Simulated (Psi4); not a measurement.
# C2H5O− (ethanolate): PBE/cc-pVQZ-DK (sfX2C, density fitting, sweep point 3)

What is the energy change on altering one bond length of C2H5O− (ethanolate) at PBE/cc-pVQZ-DK (sfX2C, density fitting, sweep point 3)? 

Program for the calculation: Psi4 1.11.

## (1) Starting point

C2H5O− has 8 atoms, charge -1, and is taken as a singlet. SMILES: `CC[O-]`. The coordinates come from a GFN2-xTB relaxation.

Bond lengths: C1–C2 1.579 Å, C2–O3 1.295 Å, C1–H4 1.094 Å, C1–H5 1.090 Å, C1–H6 1.090 Å, C2–H7 1.162 Å, C2–H8 1.162 Å. Some angles: C1–C2–O3 116.1°, C1–C2–H7 103.6°, C1–C2–H8 103.6°, O3–C2–H7 114.7°, O3–C2–H8 114.7°, C2–C1–H4 111.2°, C2–C1–H5 109.6°, C2–C1–H6 109.6°, H7–C2–H8 102.5°, H4–C1–H5 109.1°.

## (2) The energy at PBE/cc-pVQZ-DK (sfX2C, density fitting, sweep point 3)

File calc.in:

```
memory 1600 MB

molecule {
  -1 1
  C     -0.446280     0.594230    -0.263520
  C      0.477670    -0.570660     0.267650
  O      1.695330    -0.242880     0.563060
  H     -1.454700     0.230950    -0.482150
  H     -0.015560     1.016440    -1.170930
  H     -0.506470     1.382800     0.486080
  H      0.380600    -1.390740    -0.549500
  H     -0.130580    -1.020160     1.149300
  symmetry c1
}

set basis cc-pVQZ-DK
set puream true
set scf_type df
set dft_radial_points 99
set dft_spherical_points 590
set relativistic x2c

energy_value, wavefunction = energy("pbe", return_wfn=True)
print_variables()
```

Command:

```bash
$ psi4 -n 1 calc.in calc.out
```

calc.out, cut to the lines that bear on the results:

```text
[...]
  Running in c1 symmetry.
[...]
  Nuclear repulsion =   74.340914379972546
[...]
  Multiplicity = 1
[...]
  Nalpha       = 13
  Nbeta        = 13
[...]
    Number of basis functions: 315
[...]
    WARNING: The X2C and Dirac Hamiltonians have substatially different eigenvalues!
             This is probably caused by the recontraction of the basis set.
[...]
   @DF-RKS iter   1:  -153.65009663248409    1.09746e-01   3.88237e-03 DIIS/ADIIS
[...]
   @DF-RKS iter  10:  -154.38605329207508   -4.90964e-08   2.71106e-07 DIIS
[...]
    Orbital Energies [Eh]
    ---------------------
    Doubly Occupied:
       1A    -18.435088     2A     -9.703461     3A     -9.676870
       4A     -0.630744     5A     -0.446270     6A     -0.297875
       7A     -0.190033     8A     -0.173584     9A     -0.122246
      10A     -0.107343    11A     -0.085136    12A      0.062281
      13A      0.067996
[...]
  @DF-RKS Final Energy:  -154.38605329207508
   => Energetics <=
    Nuclear Repulsion Energy =             74.3409143799725456
    One-Electron Energy =                -362.7370820416725223
    Two-Electron Energy =                 155.3369586590895892
    DFT Exchange-Correlation Energy =     -21.3268442894646952
    Empirical Dispersion Energy =           0.0000000000000000
    VV10 Nonlocal Energy =                  0.0000000000000000
    Total Energy =                       -154.3860532920750757
[...]
 Multipole Moments:
 ------------------------------------------------------------------------------------
     Multipole            Electronic (a.u.)      Nuclear  (a.u.)        Total (a.u.)
 ------------------------------------------------------------------------------------
 L = 1.  Multiply by 2.5417464519 to convert [e a0] to [Debye]
 Dipole X            :          3.4926712           -4.2938410           -0.8011698
 Dipole Y            :         -0.2363980            0.5566811            0.3202831
 Dipole Z            :          1.1018531           -1.4129876           -0.3111344
 Magnitude           :                                                    0.9172017
[...]
```

Run time: 44 s. Hardware: 1 thread of Intel Xeon 6975P-C (Granite Rapids), shared host; peak memory 1.3 GiB.

## (3) The distorted shape at the same level

File c2h5o.inp:

```
memory 1600 mb

molecule molecule1 {
  -1 1
  C     -0.689836     0.528668    -0.322608
  C      0.234114    -0.636222     0.208562
  O      1.695330    -0.242880     0.563060
  H     -1.698256     0.165388    -0.541238
  H     -0.259116     0.950878    -1.230018
  H     -0.750026     1.317238     0.426992
  H      0.137044    -1.456302    -0.608588
  H     -0.374136    -1.085722     1.090212
  units angstrom
  symmetry c1
}

set basis cc-pVQZ-DK
set reference rks
set puream true
set scf_type df
set dft_radial_points 99
set dft_spherical_points 590
set relativistic x2c

result, w = energy('pbe', return_wfn=True)
print_variables()
```

Command:

```bash
$ psi4 c2h5o.inp c2h5o.out -n 1
```

c2h5o.out, cut to the lines that bear on the results:

```text
[...]
  Running in c1 symmetry.
[...]
  Nuclear repulsion =   69.565776191691441
[...]
  Multiplicity = 1
[...]
  Nalpha       = 13
  Nbeta        = 13
[...]
    Number of basis functions: 315
[...]
    WARNING: The X2C and Dirac Hamiltonians have substatially different eigenvalues!
             This is probably caused by the recontraction of the basis set.
[...]
   @DF-RKS iter   1:  -153.70605769808662   -2.04610e-01   3.62211e-03 DIIS/ADIIS
[...]
   @DF-RKS iter  10:  -154.35961483088352   -9.27783e-08   1.92587e-07 DIIS
[...]
    Orbital Energies [Eh]
    ---------------------
    Doubly Occupied:
       1A    -18.437119     2A     -9.720088     3A     -9.691735
       4A     -0.538650     5A     -0.456108     6A     -0.319219
       7A     -0.193427     8A     -0.182114     9A     -0.115998
      10A     -0.101726    11A     -0.054961    12A      0.074960
      13A      0.078797
[...]
  @DF-RKS Final Energy:  -154.35961483088352
   => Energetics <=
    Nuclear Repulsion Energy =             69.5657761916914410
    One-Electron Energy =                -353.3791208455488686
    Two-Electron Energy =                 150.6554765494440176
    DFT Exchange-Correlation Energy =     -21.2017467264701196
    Empirical Dispersion Energy =           0.0000000000000000
    VV10 Nonlocal Energy =                  0.0000000000000000
    Total Energy =                       -154.3596148308835154
[...]
 Multipole Moments:
 ------------------------------------------------------------------------------------
     Multipole            Electronic (a.u.)      Nuclear  (a.u.)        Total (a.u.)
 ------------------------------------------------------------------------------------
 L = 1.  Multiply by 2.5417464519 to convert [e a0] to [Debye]
 Dipole X            :          3.3594347           -4.6985641           -1.3391295
 Dipole Y            :         -0.2595750            0.4477351            0.1881601
 Dipole Z            :          1.0668987           -1.5111756           -0.4442768
 Magnitude           :                                                    1.4233952
[...]
```

Run time: 43 s. Hardware: 1 thread of Intel Xeon 6975P-C (Granite Rapids), shared host; peak memory 1.3 GiB.

## (4) Outcome

At PBE/cc-pVQZ-DK (sfX2C, density fitting, sweep point 3):

| quantity | value |
| --- | --- |
| first shape: total energy | -154.38605 Eh |
| first shape: HOMO energy | 1.85 eV |
| first shape: LUMO energy | 4.79 eV |
| first shape: HOMO–LUMO gap | 2.94 eV |
| distorted shape: total energy | -154.35961 Eh |
| distorted shape: HOMO energy | 2.14 eV |
| distorted shape: LUMO energy | 4.55 eV |
| distorted shape: HOMO–LUMO gap | 2.40 eV |
| energy change with the C2–O3 bond stretched from 1.295 to 1.554 Å | 0.719 eV |

With the C2–O3 bond stretched from 1.295 to 1.554 Å the energy rises by 0.72 eV (69.4 kJ/mol). The first shape isn't relaxed at this level, so the change isn't measured from a minimum. The HOMO of this anion lies above zero, so its frontier levels hang on the basis. The HOMO (first shape) lies at positive energy, 1.85 eV, as semi-local functionals often give for anions: either the electron is unbound or self-interaction and a compact basis push the level up; values depend on the basis. The HOMO (distorted shape) lies at positive energy, 2.14 eV, as semi-local functionals often give for anions: either the electron is unbound or self-interaction and a compact basis push the level up; values depend on the basis.
